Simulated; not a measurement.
System: 1T (CdI2-type) PdTe2. Method: r²SCAN+rVV10 (PAW).

Settings: plane-wave cutoff 560 eV, 18×18×12 k mesh (along the axes of the cell as run), Fermi–Dirac smearing 0.05 eV, scalar-relativistic PAW data made under PBE.

Shape and atoms are relaxed at each volume.

Pressure at four volumes; x = ln(V/24.466 Å³). One pressure is withheld.

| V (Å³/atom) | x | P (GPa) |
|---|---|---|
| 23.487 | -0.0408 | 2.88 |
| 24.466 | 0.0000 | 0.00 |
| 24.955 | 0.0198 | -1.09 |
| 25.445 | 0.0392 | ? |

Problem. Pass a parabola P(x) through the three rows shown, estimate the bulk modulus and its pressure derivative near zero pressure, and predict the withheld pressure.

Solution. Slopes between the rows: (0.00 − (2.88))/(0.0000 − (-0.0408)) = -70.59 and (-1.09 − (0.00))/(0.0198 − (0.0000)) = -55.05 GPa. Their difference over the span 0.0606 is c = 15.54/0.0606 = 256.4 GPa, so P(x) = 2.88 + (-70.59)(x − (-0.0408)) + 256.4 (x − (-0.0408))(x − (0.0000)). At the middle row B = −dP/dx = −[-70.59 + 256.4 × 0.0408] = 60.1 GPa, and B′ = dB/dP = 2c/B = 8.5. At x = 0.0392 the parabola gives -1.96 GPa; the run gives -1.94 GPa. The Birch–Murnaghan fit to the energies at all volumes has B0 = 59.5 GPa and B′ = 8.6.

Note: the bulk modulus comes from volumes at which shape and atoms were relaxed.

Spin–orbit coupling is not included; it can open a gap where bands touch, and shift volumes and moduli.
